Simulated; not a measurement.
**How the surface energy of the (211) face of fcc Pd moves with the method**

No measured value is used here.

```
level (code)     value (J/m²)
---------------  ------------
PBE             1.55
PBEsol          1.94
r²SCAN    (withheld)
```

Q: Fill in the missing entries.

A: 
- r²SCAN, value (J/m²): 1.76

Computed faces are unreconstructed. Each level is taken at its own relaxed cell. The program's density-functional and Hartree–Fock values are scalar-relativistic unless marked +SOC, with PAW data made under PBE.
